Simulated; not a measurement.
Job for the program: U-CCSD(T)/aug-cc-pV(D+d)Z on LiCl, a point of a bond scan (R = 8.067 Å). Files ending in .json are basis or fitting sets from the Basis Set Exchange.

Input:
```yaml
crystal:
  periodic: [false, false, false]
  atoms:
    - {symbol: Li, position_ang: [-0.00000000, -0.00000000, -1.71432359]}
    - {symbol: Cl, position_ang: [0.00000000, 0.00000000, 6.35308153]}
basis:
  gaussian:
    orbitals: aug-cc-pV_D+d_Z.json
correlation: {method: ccsd_t, electrons: outside_noble_gas}
scf: {omitted_lower_state_checks: [cluster_reference]}
magnetization: {spin_polarized: true, initial_magnetization: 0}
```

Program output:

```
WARN dft: RAYON_NUM_THREADS=1 ignored (pool sized by the plan → 1); use --threads N
Functional definition: HF
these checks for a lower state are left out or cut short: cluster_reference
integrals: 0.03 GiB planned
498 factors; integrals over basis functions are off by at most 3.8e-4 eV
mean field: 0.11 GiB planned
mean field evaluation 1: about -12702.8335 eV, gradient 1.3e1 eV
mean field evaluation 2: about -12702.8335 eV, gradient 1.3e1 eV
mean field evaluation 4: about -12703.6513 eV, gradient 7.2e0 eV
mean field evaluation 8: about -12704.0590 eV, gradient 2.7e-1 eV
mean field evaluation 16: about -12703.4657 eV, gradient 1.5e1 eV
mean field evaluation 32: about -12705.0901 eV, gradient 1.8e0 eV
mean field evaluation 64: about -12705.1456 eV, gradient 2.2e-4 eV
mean field evaluation 96: about -12705.1456 eV, gradient 1.0e-3 eV
mean field evaluation 128: about -12705.1456 eV, gradient 1.9e-3 eV
mean field evaluation 160: about -12705.1456 eV, gradient 1.1e-3 eV
mean field evaluation 192: about -12704.8594 eV, gradient 5.0e0 eV
mean field -12705.14563228 eV, -466.9054901293 hartree, gradient 3.3e-6 eV, S^2 1.007931; 12 other end points of the search recorded, 0 dependent functions left out
6 core orbitals not correlated
reference -12705.14563228 eV, -466.9054901293 hartree; 4, 4 occupied and 45, 45 virtual orbitals, 498 factors
second order -3.34078194 eV of doubles, -0.00000000 eV of singles
coupled cluster: 0.13 GiB planned
cycle   1  -3.75893096 eV  change   -4.2e-1 eV  update   3.8e-2
cycle   2  -3.86552464 eV  change   -1.1e-1 eV  update   1.2e-2
cycle   3  -3.87459034 eV  change   -9.1e-3 eV  update   3.3e-3
cycle   4  -3.87460800 eV  change   -1.8e-5 eV  update   1.1e-3
cycle   5  -3.87458892 eV  change    1.9e-5 eV  update   1.4e-3
cycle   6  -3.87465125 eV  change   -6.2e-5 eV  update   1.4e-3
cycle   7  -3.87469104 eV  change   -4.0e-5 eV  update   1.4e-3
cycle   8  -3.87484391 eV  change   -1.5e-4 eV  update   1.3e-3
cycle   9  -3.87490844 eV  change   -6.5e-5 eV  update   7.4e-4
cycle  10  -3.87497832 eV  change   -7.0e-5 eV  update   2.1e-4
cycle  11  -3.87501009 eV  change   -3.2e-5 eV  update   9.5e-5
cycle  12  -3.87501771 eV  change   -7.6e-6 eV  update   5.7e-5
cycle  13  -3.87501055 eV  change    7.2e-6 eV  update   2.5e-5
cycle  14  -3.87500060 eV  change    9.9e-6 eV  update   9.0e-6
cycle  15  -3.87499764 eV  change    3.0e-6 eV  update   4.5e-6
coupled cluster: 0.13 GiB planned
perturbative correction -0.07225085 eV, -0.0026551697 hartree
Total energy: -12709.09288077 eV, -467.0505488357 hartree
Checks for a lower state left out: cluster_reference
```

The calculation finished and met its thresholds. Its determinant has ⟨S²⟩ = 1.01, a mixture of spin states.

Cost: very roughly 1.5 core-seconds.
